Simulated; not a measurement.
**K3Sb (P6₃/mmc, No. 194)**

The numbers are results of HSE06 (plane waves, PAW), not measurements.

Settings: plane-wave cutoff 460 eV, 6×6×2 k mesh (along the axes of the cell as run), Fermi–Dirac smearing 0.01 eV, scalar-relativistic PAW data made under PBE.

Cell: relaxed with PBEsol: a = b = 6.0155 Å, c = 10.6769 Å, α = β = 90.00°, γ = 120.00°.

```
Item                                           Value
-------------------------------------------  -------
band gap                                     0.99 eV
smallest direct gap on the k points sampled  1.00 eV
```

Note: cell and atoms aren't relaxed at this level (largest force component 0.02 eV/Å, pressure 0.5 GPa).

Spin–orbit coupling is not included; with these elements it can move the gap by several tenths of an eV or more.

The computed numbers hold no vibrational or temperature effects.

Computing time: around 17 core-minutes (rough).
